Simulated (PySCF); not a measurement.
PySCF input (CCSD(T)/cc-pVDZ):

```python
from pyscf import gto, scf, mp, cc as ccmod

mol = gto.M(
    atom='''
    Si   -0.00000000   -0.00000000   -0.55023073
    O     0.00000000    0.00000000    0.96290378
    ''',
    basis='cc-pvdz',
    charge=0,
    spin=0,
    verbose=4,
)

mf = scf.RHF(mol)
mf.conv_tol = 1e-10
mf.max_cycle = 100
mf.kernel()
mp2 = mp.MP2(mf, frozen=6).run()
cc = ccmod.CCSD(mf, frozen=6)
cc.max_cycle = 100
cc.kernel()
et = cc.ccsd_t()
print(f'E(CCSD(T)) = {cc.e_tot + et:.9f}')
```

Output:

```
PySCF version 2.14.0

[INPUT] verbose = 4
[INPUT] num. atoms = 2
[INPUT] num. electrons = 22
[INPUT] charge = 0
[INPUT] spin (= nelec alpha-beta = 2S) = 0
[INPUT] symmetry False subgroup None
[INPUT] Mole.unit = angstrom
[INPUT] Symbol           X                Y                Z      unit          X                Y                Z       unit  Magmom
[INPUT]  1 Si     0.000000000000   0.000000000000  -0.550230730000 AA    0.000000000000   0.000000000000  -1.039785385020 Bohr   0.0
[INPUT]  2 O      0.000000000000   0.000000000000   0.962903780000 AA    0.000000000000   0.000000000000   1.819624428508 Bohr   0.0

nuclear repulsion = 39.1689220167479
number of shells = 10
number of NR pGTOs = 67
number of NR cGTOs = 32
basis = cc-pvdz
ecp = {}

******** <class 'pyscf.scf.hf.RHF'> ********
method = RHF
initial guess = minao
damping factor = 0
level_shift factor = 0
DIIS = <class 'pyscf.scf.diis.CDIIS'>
diis_start_cycle = 1
diis_space = 8
diis_damp = 0
SCF conv_tol = 1e-10
SCF conv_tol_grad = None
SCF max_cycles = 100
direct_scf = True
direct_scf_tol = 1e-13
Set gradient conv threshold to 1e-05
Initial guess from minao.
init E= -363.638187304921
  HOMO = -0.332216448669581  LUMO = -0.0101279578949273  gap/eV = 8.76447
cycle= 1 E= -363.641037439454  delta_E= -0.00285  |g|= 0.77  |ddm|= 1.35
  HOMO = -0.299570465526285  LUMO = 0.0481871759976734  gap/eV = 9.46297
cycle= 2 E= -363.61386388894  delta_E= 0.0272  |g|= 0.914  |ddm|= 1.11
  HOMO = -0.432425842180052  LUMO = 0.0438597288047369  gap/eV = 12.96039
cycle= 3 E= -363.789073351997  delta_E= -0.175  |g|= 0.0358  |ddm|= 0.537
  HOMO = -0.4310602519831  LUMO = 0.055547690663296  gap/eV = 13.24128
cycle= 4 E= -363.789819343484  delta_E= -0.000746  |g|= 0.00843  |ddm|= 0.0648
  HOMO = -0.431699202099258  LUMO = 0.0553696596542748  gap/eV = 13.25382
cycle= 5 E= -363.789863487267  delta_E= -4.41e-05  |g|= 0.00152  |ddm|= 0.0168
  HOMO = -0.431783546061711  LUMO = 0.0551772446001422  gap/eV = 13.25088
cycle= 6 E= -363.789864571234  delta_E= -1.08e-06  |g|= 0.000284  |ddm|= 0.00277
  HOMO = -0.431815498656734  LUMO = 0.0551625438527828  gap/eV = 13.25135
cycle= 7 E= -363.789864597119  delta_E= -2.59e-08  |g|= 3.6e-05  |ddm|= 0.000439
  HOMO = -0.431800418812615  LUMO = 0.055173574134342  gap/eV = 13.25124
cycle= 8 E= -363.789864598272  delta_E= -1.15e-09  |g|= 1.48e-05  |ddm|= 8.96e-05
  HOMO = -0.431798551580671  LUMO = 0.0551734507887139  gap/eV = 13.25118
cycle= 9 E= -363.789864598459  delta_E= -1.87e-10  |g|= 4.45e-06  |ddm|= 3.6e-05
  HOMO = -0.431797885674533  LUMO = 0.0551731899212185  gap/eV = 13.25116
cycle= 10 E= -363.78986459847  delta_E= -1.09e-11  |g|= 4.76e-07  |ddm|= 9.78e-06
  HOMO = -0.431797880449768  LUMO = 0.0551731557804572  gap/eV = 13.25116
Extra cycle  E= -363.789864598469  delta_E= 3.41e-13  |g|= 2.3e-07  |ddm|= 9.66e-07
converged SCF energy = -363.789864598469

******** <class 'pyscf.mp.mp2.RMP2'> ********
nocc = 5, nmo = 26
frozen orbitals 6
E(RMP2) = -364.063208017902  E_corr = -0.273343419432736
E(SCS-RMP2) = -364.055531616085  E_corr = -0.265667017615733
E_corr(same-spin) = -0.071936637350251
E_corr(oppo-spin) = -0.201406782082485

******** <class 'pyscf.cc.ccsd.CCSD'> ********
CC2 = 0
CCSD nocc = 5, nmo = 26
frozen orbitals 6
max_cycle = 100
direct = 0
conv_tol = 1e-07
conv_tol_normt = 1e-05
diis_space = 6
diis_start_cycle = 0
diis_start_energy_diff = 1e+09
Init t2, MP2 energy = -364.063208008611  E_corr(MP2) -0.273343410141799
Init E_corr(CCSD) = -0.27334341014182
cycle = 1  E_corr(CCSD) = -0.26132594249217  dE = 0.0120174676  norm(t1,t2) = 0.0951266
cycle = 2  E_corr(CCSD) = -0.278960100952429  dE = -0.0176341585  norm(t1,t2) = 0.0424149
cycle = 3  E_corr(CCSD) = -0.276759961778289  dE = 0.00220013917  norm(t1,t2) = 0.0310155
cycle = 4  E_corr(CCSD) = -0.278901443795779  dE = -0.00214148202  norm(t1,t2) = 0.00878009
cycle = 5  E_corr(CCSD) = -0.279156812660925  dE = -0.000255368865  norm(t1,t2) = 0.00162972
cycle = 6  E_corr(CCSD) = -0.278990250598  dE = 0.000166562063  norm(t1,t2) = 0.000635381
cycle = 7  E_corr(CCSD) = -0.278986582122173  dE = 3.66847583e-06  norm(t1,t2) = 0.0001612
cycle = 8  E_corr(CCSD) = -0.27899526081198  dE = -8.67868981e-06  norm(t1,t2) = 4.83351e-05
cycle = 9  E_corr(CCSD) = -0.278991414615895  dE = 3.84619609e-06  norm(t1,t2) = 2.02316e-05
cycle = 10  E_corr(CCSD) = -0.27899116711025  dE = 2.47505645e-07  norm(t1,t2) = 5.13658e-06
cycle = 11  E_corr(CCSD) = -0.278991412204241  dE = -2.45093991e-07  norm(t1,t2) = 2.28661e-06
cycle = 12  E_corr(CCSD) = -0.278991311522243  dE = 1.00681999e-07  norm(t1,t2) = 9.56658e-07
cycle = 13  E_corr(CCSD) = -0.27899138457099  dE = -7.30487474e-08  norm(t1,t2) = 3.16531e-07
CCSD converged
E(CCSD) = -364.0688559830403  E_corr = -0.2789913845709899
CCSD(T) correction = -0.0116539200785062
E(CCSD(T)) = -364.080509903
```
